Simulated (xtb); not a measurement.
C2H5O2 (SMILES C[OH+]C=O), charge +1, singlet, geometry from GFN2-xTB. Base run: GFN1-xTB in xtb 6.7.1.

Geometry (Å):
```xyz
9

C     -1.0304    -0.2047    -0.0211
O     -0.7331    -1.2968    -0.2487
O      0.0406     0.8354     0.0735
H     -1.9876     0.3056     0.1044
C      1.4255     0.3770     0.0829
H      2.0541     1.2242    -0.1860
H      1.7029    -0.0191     1.0597
H      1.5216    -0.4043    -0.6713
H     -0.1214     1.5513     0.7246
```
Charge +1, spin multiplicity 1.
All else is at xtb's defaults.
Base energy -15.77736 Eh.

The base run was repeated with changes; each row names its change, and settings that it needs were set with it.

```
change                        ΔE vs base (eV)  SCF cycles
----------------------------  ---------------  ----------
base                                     0.00          11
charge = 0; multiplicity = 2            -9.81          15
charge = 3; multiplicity = 1            54.45          16
charge = 2; multiplicity = 2            23.70          16
charge = 1; multiplicity = 5            16.32          17
charge = 2; multiplicity = 4            30.33          13
charge = 1; multiplicity = 3             6.03          13
```

All states are at the same geometry, so the differences are vertical. In GFN-xTB differences between charges lack an empirical shift and aren't ionisation energies, and spin states lack spin polarisation.
